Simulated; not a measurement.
**Molecular dynamics of BFH$_{4}$**

The input (input.yaml):

```yaml
crystal:
  periodic: [false, false, false]
  atoms:
    - { symbol: B, position_ang: [-0.3262, 0.1309, -0.2651] }
    - { symbol: F, position_ang: [1.3435, 0.2156, -0.1156] }
    - { symbol: H, position_ang: [-0.5691, -0.5429, -1.182] }
    - { symbol: H, position_ang: [-0.7577, 1.1981, -0.0948] }
    - { symbol: H, position_ang: [0.5774, -0.3374, 0.6382] }
    - { symbol: H, position_ang: [-0.2679, -0.6642, 1.0193] }
magnetization:
  spin_polarized: true
basis:
  gaussian: { orbitals: def2-SVP }
hamiltonian:
  xc: r2scan
md:
  timestep: 0.5
  n_steps: 150
  ensemble: nve
  temperature: 600.0
  initial_velocities: maxwell_boltzmann
  seed: 660395
```

Run as:

```bash
$ dft run input.yaml --threads 1 --pin off --max-ram 2048MiB --backend cpu --events-out ev --progress --plain --runs-dir out
```

It starts from a rough guess of a transition structure, not a stationary point.

Output, in part (one step line in 2, the closing report, with atoms numbered from 0):

```
md step     0: t =     0.00 fs  T =   600.0 K  F+E_penalty+E_count = -3452.06101033 eV  E_kin = 0.310224 eV  conserved = -3451.75078633 eV  (26 SCF iters)
md step     2: t =     1.00 fs  T =   655.2 K  F+E_penalty+E_count = -3452.08966968 eV  E_kin = 0.338763 eV  conserved = -3451.75090633 eV  (30 SCF iters)
md step     4: t =     2.00 fs  T =   671.2 K  F+E_penalty+E_count = -3452.09759136 eV  E_kin = 0.347034 eV  conserved = -3451.75055748 eV  (31 SCF iters)
md step     6: t =     3.00 fs  T =   679.7 K  F+E_penalty+E_count = -3452.10184315 eV  E_kin = 0.351422 eV  conserved = -3451.75042137 eV  (32 SCF iters)
md step     8: t =     4.00 fs  T =   695.6 K  F+E_penalty+E_count = -3452.11035943 eV  E_kin = 0.359678 eV  conserved = -3451.75068093 eV  (31 SCF iters)
md step    10: t =     5.00 fs  T =   694.2 K  F+E_penalty+E_count = -3452.10996857 eV  E_kin = 0.358916 eV  conserved = -3451.75105275 eV  (30 SCF iters)
md step    12: t =     6.00 fs  T =   641.8 K  F+E_penalty+E_count = -3452.08289590 eV  E_kin = 0.331840 eV  conserved = -3451.75105587 eV  (32 SCF iters)
md step    14: t =     7.00 fs  T =   545.3 K  F+E_penalty+E_count = -3452.03254631 eV  E_kin = 0.281929 eV  conserved = -3451.75061758 eV  (31 SCF iters)
md step    16: t =     8.00 fs  T =   452.9 K  F+E_penalty+E_count = -3451.98454477 eV  E_kin = 0.234142 eV  conserved = -3451.75040276 eV  (26 SCF iters)
md step    18: t =     9.00 fs  T =   393.1 K  F+E_penalty+E_count = -3451.95373435 eV  E_kin = 0.203259 eV  conserved = -3451.75047511 eV  (31 SCF iters)
md step    20: t =    10.00 fs  T =   370.5 K  F+E_penalty+E_count = -3451.94172008 eV  E_kin = 0.191555 eV  conserved = -3451.75016513 eV  (31 SCF iters)
md step    22: t =    11.00 fs  T =   415.9 K  F+E_penalty+E_count = -3451.96506671 eV  E_kin = 0.215049 eV  conserved = -3451.75001734 eV  (30 SCF iters)
md step    24: t =    12.00 fs  T =   533.5 K  F+E_penalty+E_count = -3452.02666824 eV  E_kin = 0.275838 eV  conserved = -3451.75083007 eV  (31 SCF iters)
md step    26: t =    13.00 fs  T =   635.0 K  F+E_penalty+E_count = -3452.07993726 eV  E_kin = 0.328318 eV  conserved = -3451.75161890 eV  (29 SCF iters)
md step    28: t =    14.00 fs  T =   643.0 K  F+E_penalty+E_count = -3452.08353564 eV  E_kin = 0.332474 eV  conserved = -3451.75106198 eV  (31 SCF iters)
md step    30: t =    15.00 fs  T =   617.5 K  F+E_penalty+E_count = -3452.06924587 eV  E_kin = 0.319266 eV  conserved = -3451.74998012 eV  (31 SCF iters)
md step    32: t =    16.00 fs  T =   667.5 K  F+E_penalty+E_count = -3452.09525569 eV  E_kin = 0.345143 eV  conserved = -3451.75011221 eV  (31 SCF iters)
md step    34: t =    17.00 fs  T =   784.4 K  F+E_penalty+E_count = -3452.15643886 eV  E_kin = 0.405550 eV  conserved = -3451.75088914 eV  (31 SCF iters)
md step    36: t =    18.00 fs  T =   884.3 K  F+E_penalty+E_count = -3452.20847032 eV  E_kin = 0.457234 eV  conserved = -3451.75123666 eV  (30 SCF iters)
md step    38: t =    19.00 fs  T =   922.4 K  F+E_penalty+E_count = -3452.22812684 eV  E_kin = 0.476927 eV  conserved = -3451.75119965 eV  (31 SCF iters)
md step    40: t =    20.00 fs  T =   904.5 K  F+E_penalty+E_count = -3452.21862203 eV  E_kin = 0.467686 eV  conserved = -3451.75093567 eV  (30 SCF iters)
md step    42: t =    21.00 fs  T =   867.5 K  F+E_penalty+E_count = -3452.19915469 eV  E_kin = 0.448537 eV  conserved = -3451.75061816 eV  (31 SCF iters)
md step    44: t =    22.00 fs  T =   848.3 K  F+E_penalty+E_count = -3452.18952104 eV  E_kin = 0.438608 eV  conserved = -3451.75091305 eV  (29 SCF iters)
md step    46: t =    23.00 fs  T =   815.5 K  F+E_penalty+E_count = -3452.17374325 eV  E_kin = 0.421662 eV  conserved = -3451.75208103 eV  (29 SCF iters)
md step    48: t =    24.00 fs  T =   678.7 K  F+E_penalty+E_count = -3452.10249057 eV  E_kin = 0.350916 eV  conserved = -3451.75157454 eV  (29 SCF iters)
md step    50: t =    25.00 fs  T =   556.7 K  F+E_penalty+E_count = -3452.03600897 eV  E_kin = 0.287822 eV  conserved = -3451.74818697 eV  (27 SCF iters)
md step    52: t =    26.00 fs  T =   752.2 K  F+E_penalty+E_count = -3452.13955304 eV  E_kin = 0.388930 eV  conserved = -3451.75062341 eV  (25 SCF iters)
md step    54: t =    27.00 fs  T =  1029.7 K  F+E_penalty+E_count = -3452.28642050 eV  E_kin = 0.532373 eV  conserved = -3451.75404708 eV  (27 SCF iters)
md step    56: t =    28.00 fs  T =  1019.5 K  F+E_penalty+E_count = -3452.27951220 eV  E_kin = 0.527141 eV  conserved = -3451.75237091 eV  (29 SCF iters)
md step    58: t =    29.00 fs  T =   845.2 K  F+E_penalty+E_count = -3452.18676631 eV  E_kin = 0.437003 eV  conserved = -3451.74976308 eV  (30 SCF iters)
md step    60: t =    30.00 fs  T =   790.9 K  F+E_penalty+E_count = -3452.15765703 eV  E_kin = 0.408949 eV  conserved = -3451.74870819 eV  (29 SCF iters)
md step    62: t =    31.00 fs  T =   976.6 K  F+E_penalty+E_count = -3452.25491625 eV  E_kin = 0.504948 eV  conserved = -3451.74996785 eV  (27 SCF iters)
md step    64: t =    32.00 fs  T =  1253.0 K  F+E_penalty+E_count = -3452.40088020 eV  E_kin = 0.647871 eV  conserved = -3451.75300875 eV  (27 SCF iters)
md step    66: t =    33.00 fs  T =  1324.3 K  F+E_penalty+E_count = -3452.43758756 eV  E_kin = 0.684734 eV  conserved = -3451.75285356 eV  (27 SCF iters)
md step    68: t =    34.00 fs  T =  1256.4 K  F+E_penalty+E_count = -3452.39878046 eV  E_kin = 0.649628 eV  conserved = -3451.74915239 eV  (26 SCF iters)
md step    70: t =    35.00 fs  T =  1342.2 K  F+E_penalty+E_count = -3452.44699479 eV  E_kin = 0.693947 eV  conserved = -3451.75304800 eV  (27 SCF iters)
md step    72: t =    36.00 fs  T =  1270.0 K  F+E_penalty+E_count = -3452.41044496 eV  E_kin = 0.656660 eV  conserved = -3451.75378496 eV  (27 SCF iters)
md step    74: t =    37.00 fs  T =   937.0 K  F+E_penalty+E_count = -3452.23455818 eV  E_kin = 0.484454 eV  conserved = -3451.75010402 eV  (28 SCF iters)
md step    76: t =    38.00 fs  T =   706.1 K  F+E_penalty+E_count = -3452.11337159 eV  E_kin = 0.365095 eV  conserved = -3451.74827652 eV  (30 SCF iters)
md step    78: t =    39.00 fs  T =   790.1 K  F+E_penalty+E_count = -3452.15804469 eV  E_kin = 0.408518 eV  conserved = -3451.74952679 eV  (29 SCF iters)
md step    80: t =    40.00 fs  T =  1044.2 K  F+E_penalty+E_count = -3452.29264327 eV  E_kin = 0.539878 eV  conserved = -3451.75276533 eV  (28 SCF iters)
md step    82: t =    41.00 fs  T =  1106.3 K  F+E_penalty+E_count = -3452.32656414 eV  E_kin = 0.572027 eV  conserved = -3451.75453706 eV  (30 SCF iters)
md step    84: t =    42.00 fs  T =   850.8 K  F+E_penalty+E_count = -3452.18945967 eV  E_kin = 0.439904 eV  conserved = -3451.74955559 eV  (30 SCF iters)
md step    86: t =    43.00 fs  T =   759.4 K  F+E_penalty+E_count = -3452.14112335 eV  E_kin = 0.392624 eV  conserved = -3451.74849893 eV  (29 SCF iters)
md step    88: t =    44.00 fs  T =   938.4 K  F+E_penalty+E_count = -3452.23802082 eV  E_kin = 0.485170 eV  conserved = -3451.75285041 eV  (29 SCF iters)
md step    90: t =    45.00 fs  T =   988.5 K  F+E_penalty+E_count = -3452.26271098 eV  E_kin = 0.511114 eV  conserved = -3451.75159665 eV  (29 SCF iters)
md step    92: t =    46.00 fs  T =   964.0 K  F+E_penalty+E_count = -3452.24816076 eV  E_kin = 0.498432 eV  conserved = -3451.74972852 eV  (28 SCF iters)
md step    94: t =    47.00 fs  T =  1059.0 K  F+E_penalty+E_count = -3452.29748420 eV  E_kin = 0.547536 eV  conserved = -3451.74994783 eV  (25 SCF iters)
md step    96: t =    48.00 fs  T =  1249.8 K  F+E_penalty+E_count = -3452.39828000 eV  E_kin = 0.646190 eV  conserved = -3451.75208950 eV  (25 SCF iters)
md step    98: t =    49.00 fs  T =  1291.2 K  F+E_penalty+E_count = -3452.42223964 eV  E_kin = 0.667619 eV  conserved = -3451.75462106 eV  (25 SCF iters)
md step   100: t =    50.00 fs  T =   974.4 K  F+E_penalty+E_count = -3452.25525989 eV  E_kin = 0.503781 eV  conserved = -3451.75147888 eV  (25 SCF iters)
md step   102: t =    51.00 fs  T =   682.0 K  F+E_penalty+E_count = -3452.09960632 eV  E_kin = 0.352610 eV  conserved = -3451.74699644 eV  (24 SCF iters)
md step   104: t =    52.00 fs  T =   796.1 K  F+E_penalty+E_count = -3452.16424527 eV  E_kin = 0.411616 eV  conserved = -3451.75262893 eV  (24 SCF iters)
md step   106: t =    53.00 fs  T =   832.3 K  F+E_penalty+E_count = -3452.18378145 eV  E_kin = 0.430332 eV  conserved = -3451.75344970 eV  (27 SCF iters)
md step   108: t =    54.00 fs  T =   616.9 K  F+E_penalty+E_count = -3452.06955145 eV  E_kin = 0.318984 eV  conserved = -3451.75056727 eV  (29 SCF iters)
md step   110: t =    55.00 fs  T =   426.1 K  F+E_penalty+E_count = -3451.96923237 eV  E_kin = 0.220333 eV  conserved = -3451.74889926 eV  (28 SCF iters)
md step   112: t =    56.00 fs  T =   448.7 K  F+E_penalty+E_count = -3451.98158509 eV  E_kin = 0.231996 eV  conserved = -3451.74958891 eV  (28 SCF iters)
md step   114: t =    57.00 fs  T =   599.0 K  F+E_penalty+E_count = -3452.06210073 eV  E_kin = 0.309696 eV  conserved = -3451.75240511 eV  (27 SCF iters)
md step   116: t =    58.00 fs  T =   609.3 K  F+E_penalty+E_count = -3452.06726207 eV  E_kin = 0.315052 eV  conserved = -3451.75221007 eV  (27 SCF iters)
md step   118: t =    59.00 fs  T =   583.7 K  F+E_penalty+E_count = -3452.04922738 eV  E_kin = 0.301793 eV  conserved = -3451.74743445 eV  (29 SCF iters)
md step   120: t =    60.00 fs  T =   908.9 K  F+E_penalty+E_count = -3452.22225578 eV  E_kin = 0.469934 eV  conserved = -3451.75232199 eV  (26 SCF iters)
md step   122: t =    61.00 fs  T =  1163.0 K  F+E_penalty+E_count = -3452.35596595 eV  E_kin = 0.601293 eV  conserved = -3451.75467297 eV  (25 SCF iters)
md step   124: t =    62.00 fs  T =  1040.1 K  F+E_penalty+E_count = -3452.28922345 eV  E_kin = 0.537756 eV  conserved = -3451.75146734 eV  (25 SCF iters)
md step   126: t =    63.00 fs  T =   830.9 K  F+E_penalty+E_count = -3452.17872491 eV  E_kin = 0.429631 eV  conserved = -3451.74909347 eV  (26 SCF iters)
md step   128: t =    64.00 fs  T =   806.2 K  F+E_penalty+E_count = -3452.16624230 eV  E_kin = 0.416862 eV  conserved = -3451.74938038 eV  (26 SCF iters)
md step   130: t =    65.00 fs  T =   926.6 K  F+E_penalty+E_count = -3452.23157866 eV  E_kin = 0.479074 eV  conserved = -3451.75250465 eV  (27 SCF iters)
md step   132: t =    66.00 fs  T =   869.2 K  F+E_penalty+E_count = -3452.20352450 eV  E_kin = 0.449408 eV  conserved = -3451.75411663 eV  (27 SCF iters)
md step   134: t =    67.00 fs  T =   559.8 K  F+E_penalty+E_count = -3452.03817437 eV  E_kin = 0.289462 eV  conserved = -3451.74871226 eV  (30 SCF iters)
md step   136: t =    68.00 fs  T =   484.3 K  F+E_penalty+E_count = -3452.00063188 eV  E_kin = 0.250418 eV  conserved = -3451.75021353 eV  (30 SCF iters)
md step   138: t =    69.00 fs  T =   536.5 K  F+E_penalty+E_count = -3452.03074773 eV  E_kin = 0.277389 eV  conserved = -3451.75335827 eV  (29 SCF iters)
md step   140: t =    70.00 fs  T =   387.2 K  F+E_penalty+E_count = -3451.95071678 eV  E_kin = 0.200215 eV  conserved = -3451.75050189 eV  (29 SCF iters)
md step   142: t =    71.00 fs  T =   266.2 K  F+E_penalty+E_count = -3451.88600389 eV  E_kin = 0.137629 eV  conserved = -3451.74837492 eV  (29 SCF iters)
md step   144: t =    72.00 fs  T =   410.2 K  F+E_penalty+E_count = -3451.96102155 eV  E_kin = 0.212070 eV  conserved = -3451.74895127 eV  (30 SCF iters)
md step   146: t =    73.00 fs  T =   751.4 K  F+E_penalty+E_count = -3452.14043712 eV  E_kin = 0.388478 eV  conserved = -3451.75195874 eV  (28 SCF iters)
md step   148: t =    74.00 fs  T =   956.8 K  F+E_penalty+E_count = -3452.24926431 eV  E_kin = 0.494695 eV  conserved = -3451.75456946 eV  (27 SCF iters)
md step   150: t =    75.00 fs  T =   832.4 K  F+E_penalty+E_count = -3452.18046775 eV  E_kin = 0.430387 eV  conserved = -3451.75008073 eV  (26 SCF iters)
Total energy: -3452.18047703 eV, -126.8652925590 hartree
Atom 0 at    -0.903292     0.083251    -0.316415 Å, force    -0.565342    -0.542994     0.146440 eV/Å
Atom 1 at     1.658257     0.226169    -0.037009 Å, force    -3.294564     2.172201    -1.918334 eV/Å
Atom 2 at    -0.991774    -0.550219    -1.314243 Å, force     0.353442    -0.032306    -0.616993 eV/Å
Atom 3 at    -0.945647     1.248737    -0.248123 Å, force     0.270313     0.936972    -0.185959 eV/Å
Atom 4 at     2.306564    -0.209978     0.341592 Å, force     3.032767    -2.180711     1.855562 eV/Å
Atom 5 at    -1.130006    -0.523145     0.670538 Å, force     0.203384    -0.353162     0.719284 eV/Å
Dipole moment:     0.446291    -0.168417     0.170534 e Å
```

The run went to its last step. The conserved energy stayed within 0.65 meV per atom of its start (net change 0.12 meV per atom), so the integration is sound. The system heated up, since it started high on the potential surface and ran downhill. A run of 0.075 ps of so small a system gives no equilibrium averages. The orbitals stay closed-shell, which can raise the energy where a bond breaks towards radicals; this wasn't checked here.

The step under study would form B1–H6, F2–H5 and break B1–F2, H5–H6. These pairs go: B1–H6 1.51 → 1.18 Å, F2–H5 1.21 → 0.87 Å, B1–F2 1.68 → 2.58 Å, H5–H6 0.98 → 3.47 Å. In the last frame they stand as after the step (other bonds may differ from the relaxed reactants and products). Also parted: B1–H5 1.36 → 3.29 Å. It ends as BH3 + FH. Pairs count as bonded within 1.25 times the sum of covalent radii (0.12 Å more for H–H).

Last frame:

```xyz
6
Properties=species:S:1:pos:R:3
B -0.903 0.083 -0.316
F 1.658 0.226 -0.037
H -0.992 -0.550 -1.314
H -0.946 1.249 -0.248
H 2.307 -0.210 0.342
H -1.130 -0.523 0.670
```

Run time: 5.2 min on 1 thread of Arm Neoverse V2 (shared host), peak memory 0.12 GiB.
